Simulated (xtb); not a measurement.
C₂H₂O₂, charge +2, singlet, at a GFN2-xTB geometry of the parent state (a state made from the parent by changing its charge); GFN0-xTB run with xtb.

xtb was given this input:
```
$ xtb mol.xyz --gfn 0 --chrg 2 --uhf 0 --json

# file mol.xyz
6

C      0.02026430     0.75833993     0.00748046
C     -0.02026430    -0.75833993    -0.00748046
O      1.03960208     1.38537393     0.03158832
H     -0.97907997     1.22841153    -0.00597192
O     -1.03960208    -1.38537393    -0.03158832
H      0.97907997    -1.22841153     0.00597192
```

What the program printed (banner, timings and long lists left out):

```
   ID    Z sym.   atoms
    1    6 C      1, 2
    2    8 O      3, 5
    3    1 H      4, 6

           -------------------------------------------------
          |                Calculation Setup                |
           -------------------------------------------------

           -------------------------------------------------
          |                 G F N 0 - x T B                 |
           -------------------------------------------------

          ...................................................
          :                      SETUP                      :
          :.................................................:
          :  # basis functions                  20          :
          :  # atomic orbitals                  20          :
          :  # shells                           12          :
          :  # electrons                        20          :
          :  electronic temp.          300.0000000     K    :
          :  accuracy                    1.0000000          :
          :  -> integral cutoff          0.2500000E+02      :
          :  -> integral neglect         0.1000000E-07      :
          ...................................................

         :::::::::::::::::::::::::::::::::::::::::::::::::::::
         ::                     SUMMARY                     ::
         :::::::::::::::::::::::::::::::::::::::::::::::::::::
         :: total energy              -7.856713174008 Eh    ::
         :: gradient norm              0.199510065677 Eh/a0 ::
         :: HOMO-LUMO gap              1.226091453669 eV    ::
         ::.................................................::
         :: H0 energy                -11.183755916752 Eh    ::
         :: repulsion energy           0.118716377926 Eh    ::
         :: electrostat energy         3.233827568104 Eh    ::
         :: -> Gsolv                   0.000000000000 Eh    ::
         ::    -> Gsasa                0.000000000000 Eh    ::
         ::    -> Gshift               0.000000000000 Eh    ::
         :: dispersion energy         -0.000639071156 Eh    ::
         :: short-range corr.         -0.024862132130 Eh    ::
         :: add. restraining           0.000000000000 Eh    ::
         :: total charge               2.000000000000 e     ::
         :::::::::::::::::::::::::::::::::::::::::::::::::::::

           -------------------------------------------------
          |                Property Printout                |
           -------------------------------------------------

    * Orbital Energies and Occupations

         #    Occupation            Energy/Eh            Energy/eV
      -------------------------------------------------------------
         1        2.0000           -0.7022848             -19.1101
         2        2.0000           -0.7011108             -19.0782
         3        2.0000           -0.6156399             -16.7524
         4        2.0000           -0.5968107             -16.2400
         5        2.0000           -0.5402417             -14.7007
         6        2.0000           -0.5240598             -14.2604
         7        2.0000           -0.5099382             -13.8761
         8        2.0000           -0.4903107             -13.3420
         9        2.0000           -0.4793515             -13.0438
        10        2.0000           -0.4321299             -11.7589 (HOMO)
        11                         -0.3870718             -10.5328 (LUMO)
        12                         -0.3208066              -8.7296
        13                         -0.2121088              -5.7718
        14                         -0.1301822              -3.5424
        15                         -0.0992660              -2.7012
        16                          0.0684915               1.8637
        17                          0.2407440               6.5510
        18                          0.2469713               6.7204
        19                          0.2857193               7.7748
        20                          0.5361729              14.5900
      -------------------------------------------------------------
                  HL-Gap            0.0450580 Eh            1.2261 eV
             Fermi-level            0.0000000 Eh            0.0000 eV

     #   Z          covCN         q      C6AA      α(0)
     1   6 C        2.754     0.340    22.431     7.731
     2   6 C        2.754     0.340    22.431     7.731
     3   8 O        0.856     0.238    12.236     4.694
     4   1 H        0.923     0.422     0.439     1.036
     5   8 O        0.856     0.238    12.236     4.694
     6   1 H        0.923     0.422     0.439     1.036

 Mol. C6AA /au·bohr⁶  :        314.213701
 Mol. C8AA /au·bohr⁸  :       7510.235440
 Mol. α(0) /au        :         26.920455

Wiberg/Mayer (AO) data.
largest (>0.10) Wiberg bond orders for each atom

 ---------------------------------------------------------------------------
     #   Z sym  total        # sym  WBO       # sym  WBO       # sym  WBO
 ---------------------------------------------------------------------------
     1   6 C    3.865 --     3 O    2.235     4 H    0.910     2 C    0.676
     2   6 C    3.865 --     5 O    2.235     6 H    0.910     1 C    0.676
     3   8 O    2.883 --     1 C    2.235     5 O    0.517
     4   1 H    1.001 --     1 C    0.910
     5   8 O    2.883 --     2 C    2.235     3 O    0.517
     6   1 H    1.001 --     2 C    0.910
 ---------------------------------------------------------------------------

Topologies differ in total number of bonds
Writing topology from bond orders to xtbtopo.mol

 dipole moment from electron density (au)
     X       Y       Z
   0.0000   0.0000  -0.0000  total (Debye):    0.000

           -------------------------------------------------
          | TOTAL ENERGY               -7.856713174008 Eh   |
          | GRADIENT NORM               0.199510065677 Eh/α |
          | HOMO-LUMO GAP               1.226091453669 eV   |
           -------------------------------------------------

normal termination of xtb
```
